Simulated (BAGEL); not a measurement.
**SiH2 (SMILES [SiH2]) at MRCI(6,6)/6-31G(d) (density fitting with qzvpp-jkfit, spherical functions)**

Aim: the vertical electron affinity of SiH2 at MRCI(6,6)/6-31G* (density fitting with qzvpp-jkfit, spherical functions), from 2 runs. 

Program for the calculation: BAGEL 1.2.2.

5 further runs of the same task are left out: 5 set aside as unsound or not needed.

## 1. Starting point

The species is SiH2 (3 atoms), meant as a singlet with charge 0. As SMILES, `[SiH2]`. Geometry: relaxed at PBE0-D4/def2-TZVP.

Bond lengths: Si1–H2 1.525 Å, Si1–H3 1.525 Å. Angles: H2–Si1–H3 91.2°.

## 2. The energy at MRCI(6,6)/6-31G(d) (density fitting with qzvpp-jkfit, spherical functions)

calc.json reads:

```json
{ "bagel" : [

{
  "title" : "molecule",
  "basis" : "6-31gs.json",
  "df_basis" : "qzvpp-jkfit",
  "angstrom" : true,
  "geometry" : [
    { "atom" : "Si", "xyz" : [   -0.491200,    0.468600,   -0.213600 ] },
    { "atom" : "H", "xyz" : [    0.840300,    0.578600,    0.522500 ] },
    { "atom" : "H", "xyz" : [   -0.349100,   -1.047200,   -0.308900 ] }
  ]
},
{
  "title" : "hf"
},
{
  "title" : "casscf",
  "nstate" : 1,
  "nact" : 6,
  "nclosed" : 5,
  "maxiter" : 200,
  "natocc" : true
},
{
  "title" : "print",
  "file" : "orbitals.molden",
  "orbitals" : true
},
{
  "title" : "smith",
  "method" : "mrci",
  "ncore" : 5
}

]}
```

The basis set 6-31G* is read from a file made from the Basis Set Exchange's data (not shown).

Launch:

```sh
$ BAGEL_NUM_THREADS=1 BAGEL calc.json > calc.out
```

Output:

```text
* using 1 threads per process

  ===============================================================
  ===============================================================

  *** Geometry ***

  { "atom" : "Si", "xyz" : [     -0.928233,      0.885526,     -0.403646 ] },
  { "atom" : "H", "xyz" : [      1.587937,      1.093396,      0.987382 ] },
  { "atom" : "H", "xyz" : [     -0.659703,     -1.978921,     -0.583736 ] },

  Number of auxiliary basis functions:      164

  Since a DF basis is specified, we compute 2- and 3-index integrals:
    o Being stored without compression. Storage requirement is 0.001 GB

  Number of basis functions:       22
  Number of electrons      :       16

    * METHOD: MOLECULE                             0.02

  *** RHF ***

  === Nuclear Repulsion ===
     9.9562460366

      * DIIS with orbital gradients will be used.

[... 6 lines left out ...]
    * SCF iteration converged.
[... 1 line left out ...]
    * Permanent dipole moment:
[... 22 lines left out ...]
    * Second-order optimization converged. *
[... 11 lines left out ...]
     * ci vector, state   0, <S^2> = -0.0000
       222...    -0.9702612104
       22.2..     0.1843976533
       2.2.2.     0.0683638983
       2.2..2     0.0518722651

    * METHOD: CASSCF                               0.26

    * METHOD: PRINT                                0.00

  === SMITH program ===

    * freezing 5 orbitals
    * XMS rotation is only appropriate for CASPT2, and will not be used with mrci

    * Approximate memory requirement for SMITH calulation per MPI process:
      o Storage requirement for T-amplitude, lambda, and residual is 0.00 GB
      o Storage requirement for MO integrals is 0.00 GB
    * Calculating and saving rdm4

    * Zeroth order energy : state  0       -2.7842613984

      ---- iteration ----

        0   0  -290.08841876     0.01305990      1.01
        1   0  -290.09021507     0.00300697      1.02
        2   0  -290.09033942     0.00087804      1.01
[... 5 lines of this table left out ...]
        8   0  -290.09035250     0.00000052      1.02

      -------------------

        0   0  -290.09156960     0.00000000      0.00

    * METHOD: SMITH                                9.26

  ===============================================================
```

Run time: 9.9 s. Hardware: 1 thread of Arm Neoverse V1, shared host; peak memory 0.1 GiB.

## 3. The doublet anion, same level

job.json reads:

```json
{ "bagel": [

{
  "title": "molecule",
  "basis": "6-31gs.json",
  "df_basis": "qzvpp-jkfit",
  "angstrom": "true",
  "geometry": [
    { "atom": "Si", "xyz": [      -0.491200,       0.468600,      -0.213600 ] },
    { "atom": "H", "xyz": [       0.840300,       0.578600,       0.522500 ] },
    { "atom": "H", "xyz": [      -0.349100,      -1.047200,      -0.308900 ] }
  ]
},

{
  "title": "hf"
},

{
  "title": "casscf",
  "nstate": 1,
  "nact": 6,
  "nclosed": 5,
  "charge": -1,
  "nspin": 1,
  "maxiter": 200,
  "natocc": "true"
},

{
  "title": "print",
  "file": "orbitals.molden",
  "orbitals": "true"
},

{
  "title": "smith",
  "method": "mrci",
  "ncore": 5
}

]}
```

The basis set 6-31G* is read from a file made from the Basis Set Exchange's data (not shown).

Launch:

```sh
$ BAGEL_NUM_THREADS=1 BAGEL job.json > job.out
```

Output:

```text
* using 1 threads per process

  ===============================================================
  ===============================================================

  *** Geometry ***

  { "atom" : "Si", "xyz" : [     -0.928233,      0.885526,     -0.403646 ] },
  { "atom" : "H", "xyz" : [      1.587937,      1.093396,      0.987382 ] },
  { "atom" : "H", "xyz" : [     -0.659703,     -1.978921,     -0.583736 ] },

  Number of auxiliary basis functions:      164

  Since a DF basis is specified, we compute 2- and 3-index integrals:
    o Being stored without compression. Storage requirement is 0.001 GB

  Number of basis functions:       22
  Number of electrons      :       16

    * METHOD: MOLECULE                             0.02

  *** RHF ***

  === Nuclear Repulsion ===
     9.9562460366

      * DIIS with orbital gradients will be used.

[... 6 lines left out ...]
    * SCF iteration converged.
[... 1 line left out ...]
    * Permanent dipole moment:
[... 22 lines left out ...]
    * Second-order optimization converged. *
[... 11 lines left out ...]
     * ci vector, state   0, <S^2> = 0.7500
[... 7 lines left out ...]
    * METHOD: CASSCF                               0.28

    * METHOD: PRINT                                0.00

  === SMITH program ===

    * freezing 5 orbitals
    * XMS rotation is only appropriate for CASPT2, and will not be used with mrci

    * Approximate memory requirement for SMITH calulation per MPI process:
      o Storage requirement for T-amplitude, lambda, and residual is 0.00 GB
      o Storage requirement for MO integrals is 0.00 GB
    * Calculating and saving rdm4

    * Zeroth order energy : state  0       -1.1915274449

      ---- iteration ----

        0   0  -290.09947792     0.01435401      1.02
        1   0  -290.10166725     0.00334439      1.04
        2   0  -290.10181230     0.00083266      1.04
[... 5 lines of this table left out ...]
        8   0  -290.10182435     0.00000066      1.03

      -------------------

        0   0  -290.10458418     0.00000000      0.00

    * METHOD: SMITH                                9.40

  ===============================================================
```

Wall time 9.9 s (1 thread of Arm Neoverse V1, shared host); peak memory 0.11 GiB.

## 4. Summary of results

At MRCI(6,6)/6-31G* (density fitting with qzvpp-jkfit, spherical functions), 5 core orbitals frozen:

| quantity | value |
| --- | --- |
| singlet SiH2: total energy | -290.09035 Eh |
| doublet anion: total energy | -290.10182 Eh |
| vertical electron affinity (to the doublet anion) | 0.312 eV |

What this shows: At fixed nuclei the extra electron is bound by 0.31 eV (30.1 kJ/mol). The basis has no diffuse functions, so the error can be as large as this value. With the Davidson correction the energy (singlet SiH2) is -290.09157 Eh. With the Davidson correction the energy (doublet anion) is -290.10458 Eh.
